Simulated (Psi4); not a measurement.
**C2H5N (aziridine) at DSD-PBEP86/def2-SVPD (density fitting for correlation)**

What is the vertical ionisation energy of C2H5N (aziridine) at DSD-PBEP86/def2-SVPD (density fitting for correlation)? 

The calculation is run with Psi4 1.11.

### 1 The structure to begin with

C2H5N has 8 atoms, charge 0, and is taken as a singlet. SMILES: `C1CN1`. Geometry: relaxed at PBE0-D4/def2-TZVP.

Bond lengths: C1–C2 1.474 Å, C1–N3 1.458 Å, C2–N3 1.458 Å, C1–H4 1.085 Å, C1–H5 1.084 Å, C2–H6 1.084 Å, C2–H7 1.085 Å, N3–H8 1.013 Å. Some angles: C1–C2–N3 59.6°, C2–C1–N3 59.6°, C1–N3–C2 60.7°, C1–C2–H6 119.8°, C1–C2–H7 117.8°, N3–C2–H6 114.9°, N3–C2–H7 118.8°, C2–C1–H4 117.8°, C2–C1–H5 119.8°, N3–C1–H4 118.8°.

### 2 The energy at DSD-PBEP86/def2-SVPD (density fitting for correlation)

input.json

```json
{
 "schema_name": "qcschema_input",
 "schema_version": 1,
 "molecule": {
  "schema_name": "qcschema_molecule",
  "schema_version": 2,
  "symbols": ["C", "C", "N", "H", "H", "H", "H", "H"],
  "geometry": [-0.83516446, 0.70460328, -0.99518647, 1.32624759, 0.07804569, 0.64757135, -1.22153786, -0.71665974, 1.33386319, -0.99000862, -0.27637245, -2.78980268, -1.60694751, 2.60281428, -0.98541658, 2.13667553, 1.51748787, 1.86007632, 2.6571439, -1.33361752, -0.01787681, -1.46640858, -2.57628252, 0.94679058],
  "molecular_charge": 0,
  "molecular_multiplicity": 1,
  "fix_symmetry": "c1"
 },
 "driver": "energy",
 "model": {
  "method": "dsd-pbep86",
  "basis": "def2-SVPD"
 },
 "keywords": {
  "puream": true,
  "e_convergence": 1e-09,
  "d_convergence": 1e-08,
  "scf_type": "pk",
  "dft_radial_points": 99,
  "dft_spherical_points": 590,
  "num_frozen_docc": 3
 }
}
```

Command:

```console
$ psi4 --qcschema input.json -n 1 --memory 2200MB
```

stdout, cut to the lines that bear on the results:

```text
[...]
  Running in c1 symmetry.
[...]
  Nuclear repulsion =   76.577779533024326
[...]
  Multiplicity = 1
[...]
  Nalpha       = 12
  Nbeta        = 12
[...]
    Number of basis functions: 100
[...]
   @RKS iter   1:  -133.21529382558936   -2.14743e-01   3.91536e-03 ADIIS/DIIS
[...]
   @RKS iter  10:  -133.30009694990642   -1.97531e-11   6.44499e-09 DIIS
[...]
    Orbital Energies [Eh]
    ---------------------
    Doubly Occupied:
       1A    -15.129381     2A    -10.892214     3A    -10.891626
       4A     -1.158828     5A     -0.810395     6A     -0.760643
       7A     -0.646699     8A     -0.589174     9A     -0.478785
      10A     -0.445404    11A     -0.434901    12A     -0.351477
[...]
  @RKS Final Energy:  -133.30009694990642
   => Energetics <=
    Nuclear Repulsion Energy =             76.5777795330243265
    One-Electron Energy =                -330.5763974219145211
    Two-Electron Energy =                 126.2902197850573458
    DFT Exchange-Correlation Energy =      -5.5916988460735801
    Empirical Dispersion Energy =           0.0000000000000000
    VV10 Nonlocal Energy =                  0.0000000000000000
    Total Energy =                       -133.3000969499064183
[...]
 Multipole Moments:
 ------------------------------------------------------------------------------------
     Multipole            Electronic (a.u.)      Nuclear  (a.u.)        Total (a.u.)
 ------------------------------------------------------------------------------------
 L = 1.  Multiply by 2.5417464519 to convert [e a0] to [Debye]
 Dipole X            :         -0.6146838            0.9675909            0.3529071
 Dipole Y            :         -0.2515515            0.0092730           -0.2422785
 Dipole Z            :          0.7128103           -1.2695430           -0.5567327
 Magnitude           :                                                    0.7022774
[...]
```

The result, in JSON:

```text
{
 "driver": "energy",
 "model": {
  "method": "dsd-pbep86",
  "basis": "def2-SVPD"
 },
 "success": true,
 "return_result": -133.54755213937906,
 "properties": {
  "calcinfo_nbasis": 100,
  "calcinfo_nmo": 100,
  "calcinfo_nalpha": 12,
  "calcinfo_nbeta": 12,
  "calcinfo_natom": 8,
  "nuclear_repulsion_energy": 76.57777953302433,
  "return_energy": -133.54755213937906,
  "scf_one_electron_energy": -330.5763974219145,
  "scf_two_electron_energy": 126.29021978505735,
  "scf_xc_energy": -5.59169884607358,
  "scf_dipole_moment": [0.3529070719824883, -0.24227849047730154, -0.5567327235744756],
  "scf_total_energy": -133.30009694990642,
  "scf_iterations": 10
 }
}
```

It took 14 s on 1 thread of Intel Xeon 6975P-C (Granite Rapids), shared host; peak memory 1.1 GiB.

### 3 The doublet cation, same level

c2h5n.json

```json
{
  "schema_name": "qcschema_input",
  "schema_version": 1,
  "molecule": {
    "schema_name": "qcschema_molecule",
    "schema_version": 2,
    "symbols": ["C", "C", "N", "H", "H", "H", "H", "H"],
    "geometry": [-0.83516446, 0.70460328, -0.99518647, 1.32624759, 0.07804569, 0.64757135, -1.22153786, -0.71665974, 1.33386319, -0.99000862, -0.27637245, -2.78980268, -1.60694751, 2.60281428, -0.98541658, 2.13667553, 1.51748787, 1.86007632, 2.6571439, -1.33361752, -0.01787681, -1.46640858, -2.57628252, 0.94679058],
    "molecular_charge": 1,
    "molecular_multiplicity": 2,
    "fix_symmetry": "c1",
    "fix_com": true,
    "fix_orientation": true
  },
  "driver": "energy",
  "model": {
    "method": "dsd-pbep86",
    "basis": "def2-SVPD"
  },
  "keywords": {
    "reference": "uks",
    "puream": true,
    "e_convergence": 1e-09,
    "d_convergence": 1e-08,
    "scf_type": "pk",
    "dft_radial_points": 99,
    "dft_spherical_points": 590,
    "num_frozen_docc": 3,
    "maxiter": 100
  }
}
```

Command:

```console
$ psi4 --qcschema c2h5n.json -n 1 --memory 2200MB
```

stdout, cut to the lines that bear on the results:

```text
[...]
  Running in c1 symmetry.
[...]
  Nuclear repulsion =   76.577779533024312
[...]
  Multiplicity = 2
[...]
  Nalpha       = 12
  Nbeta        = 11
[...]
    Number of basis functions: 100
[...]
   @UKS iter   1:  -132.90731237125507    9.32381e-02   2.65620e-03 ADIIS/DIIS
[...]
   @UKS iter  15:  -132.96097400169356   -8.04334e-12   4.39082e-09 DIIS
[...]
   @S^2 Observed:                7.580761540E-01
[...]
    Orbital Energies [Eh]
    ---------------------
    Alpha Occupied:
       1A    -15.524853     2A    -11.170517     3A    -11.169908
       4A     -1.496713     5A     -1.132114     6A     -1.036215
       7A     -0.956102     8A     -0.896259     9A     -0.773735
      10A     -0.761615    11A     -0.737631    12A     -0.695587
    Alpha Virtual:
      13A     -0.113811    14A     -0.078587    15A     -0.071586
      16A     -0.052007    17A     -0.051088    18A     -0.012620
      19A      0.019958    20A      0.026982    21A      0.050656
      22A      0.052070    23A      0.069761    24A      0.071710
      25A      0.090431    26A      0.107312    27A      0.110144
[...]
  @UKS Final Energy:  -132.96097400169356
   => Energetics <=
    Nuclear Repulsion Energy =             76.5777795330243123
    One-Electron Energy =                -323.4526467636886196
    Two-Electron Energy =                 119.4083582489585353
    DFT Exchange-Correlation Energy =      -5.4944650199877758
    Empirical Dispersion Energy =           0.0000000000000000
    VV10 Nonlocal Energy =                  0.0000000000000000
    Total Energy =                       -132.9609740016935575
  UHF NO Occupations:
  HONO-2 :   10  A 1.9991447
  HONO-1 :   11  A 1.9979769
[...]
 Multipole Moments:
 ------------------------------------------------------------------------------------
     Multipole            Electronic (a.u.)      Nuclear  (a.u.)        Total (a.u.)
 ------------------------------------------------------------------------------------
 L = 1.  Multiply by 2.5417464519 to convert [e a0] to [Debye]
 Dipole X            :          4.6690282           -4.8738115           -0.2047833
 Dipole Y            :         -0.0047933           -0.3866947           -0.3914880
 Dipole Z            :         -6.1450075            6.2651224            0.1201150
 Magnitude           :                                                    0.4578500
[...]
```

The result, in JSON:

```text
{
 "driver": "energy",
 "model": {
  "method": "dsd-pbep86",
  "basis": "def2-SVPD"
 },
 "success": true,
 "return_result": -133.18525608099205,
 "properties": {
  "calcinfo_nbasis": 100,
  "calcinfo_nmo": 100,
  "calcinfo_nalpha": 12,
  "calcinfo_nbeta": 11,
  "calcinfo_natom": 8,
  "nuclear_repulsion_energy": 76.57777953302431,
  "return_energy": -133.18525608099205,
  "scf_one_electron_energy": -323.4526467636886,
  "scf_two_electron_energy": 119.40835824895854,
  "scf_xc_energy": -5.494465019987776,
  "scf_dipole_moment": [-0.20478331358063961, -0.39148800485504076, 0.12011495467051247],
  "scf_total_energy": -132.96097400169356,
  "scf_iterations": 15
 }
}
```

Wall time 28 s (1 thread of Intel Xeon 6975P-C (Granite Rapids), shared host); peak memory 1.1 GiB.

### 4 Summary of results

Level: DSD-PBEP86/def2-SVPD (density fitting for correlation), 3 core orbitals frozen.

```
                                                                quantity          value
                                             singlet C2H5N: total energy  -133.54755 Eh
                        singlet C2H5N: HOMO energy (SCF part's orbitals)       -9.56 eV
                        singlet C2H5N: LUMO energy (SCF part's orbitals)        2.20 eV
                      singlet C2H5N: HOMO–LUMO gap (SCF part's orbitals)       11.77 eV
                                            doublet cation: total energy  -133.18526 Eh
doublet cation: HOMO energy (SCF part's orbitals) (highest over α and β)      -18.93 eV
 doublet cation: LUMO energy (SCF part's orbitals) (lowest over α and β)       -8.91 eV
                                                    doublet cation: ⟨S²⟩          0.758
                      vertical ionisation energy (to the doublet cation)       9.859 eV
```

What this shows: Removing an electron at fixed nuclei costs 9.86 eV (227 kcal/mol). The negative HOMO energy of the first species, 9.56 eV, lies 0.29 eV below that difference.
